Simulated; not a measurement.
## Formation enthalpy of zinc-blende MgS (metastable phase) at several levels of theory

No measured value is used here.

```tsv
level (code)	value (eV/atom)
LDA	-1.455
PBE	?
PBE-D4	-1.507
rVV10	-1.528
r²SCAN	-1.645
```

Q: What belongs in the gaps?

A: 
- PBE, value (eV/atom): -1.429

PBE-D4: a distance lies near a switch of the dispersion term, which can move the cell. Each level is taken at its own relaxed cell. The program's density-functional and Hartree–Fock values are scalar-relativistic unless marked +SOC, with PAW data made under PBE.
